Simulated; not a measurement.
## A basis-limit estimate, worked out

An elementary step of CH₅NO₂S, singlet (CH₃NOS ([NH2][C]([OH])[S]) + H₂O → CH₃NOS ([NH2][C]([O])[SH]) + H₂O; bonds formed: H1–O7, S5–H6; bonds broken: H1–O2, H6–O7). “Start” is the structure reached by relaxing down from the saddle towards the reactants; PBE0-D4/def2-TZVP structures. The saddle:

H1  (-0.535, -1.384, -0.244)
O2  (0.679, -0.790, -0.206)
C3  (0.521, 0.408, 0.136)
N4  (1.606, 1.186, 0.251)
S5  (-1.020, 1.131, 0.472)
H6  (-1.672, -0.345, 0.151)
O7  (-1.618, -1.514, -0.152)
H8  (2.512, 0.785, 0.083)
H9  (1.519, 2.142, 0.541)
H10  (-1.992, -1.620, -1.033)
(Å)

Basis: def2-TZVPP and def2-QZVPP; cores frozen in the correlated methods.

Energies in eV:

| quantity | saddle | start |
| --- | --- | --- |
| Hartree–Fock, triple zeta (X = 3) | -17485.82345 | -17486.85019 |
| Hartree–Fock, quadruple zeta (X = 4) | -17486.42628 | -17487.45965 |
| MP2 correlation, X = 3 | -28.90553 | -28.40091 |
| MP2 correlation, X = 4 | -31.14633 | -30.64311 |
| CCSD(T) correlation, X = 3 | -30.74428 | -30.31156 |

Problem. Work out the barrier at the basis limit: extrapolate Hartree–Fock as E(X) = E∞ + A exp(−7.88 √X) and the MP2 correlation as E(X) = E∞ + B X^−2.97 (the exponents that Neese and Valeev fitted for def2-TZVPP and QZVPP), then add CCSD(T) − MP2 in triple zeta.

Solution. Each step is linear, so take the differences first (saddle − start): Hartree–Fock 1.02674 (X = 3) and 1.03337 (X = 4); MP2 correlation -0.50462 and -0.50322; CCSD(T) correlation -0.43272.
Two points give E∞ = E(4) + w [E(4) − E(3)], with w = 1/(exp(7.88 (2 − √3)) − 1) = 0.1377 for Hartree–Fock and w = 1/((4/3)^2.97 − 1) = 0.7407 for the correlation.
Hartree–Fock: 1.03337 + 0.1377 × 0.00663 = 1.0343 eV.
MP2 correlation: -0.50322 + 0.7407 × 0.00140 = -0.5022 eV.
CCSD(T) − MP2: -0.43272 − (-0.50462) = 0.0719 eV.
Sum: 1.0343 + (-0.5022) + 0.0719 = 0.6040 eV, or 13.93 kcal/mol. Plain CCSD(T) in triple zeta gives 0.5940 eV, so the larger basis shifts the result by 0.0100 eV.

T1 diagnostic: at most 0.015.

Labels in which every atom is bracketed show which atoms are joined, not bond orders.

For scale, one of the runs: CCSD(T)/def2-TZVPP, 236 basis functions, launched by `dft run in.yaml --threads 4 --pin off --events-out ev --progress --plain --max-ram 9574MiB`. The run took 100 s on 4 CPU threads of an AMD EPYC 7R43 (shared host), with 4.6 GiB of host memory at its peak.
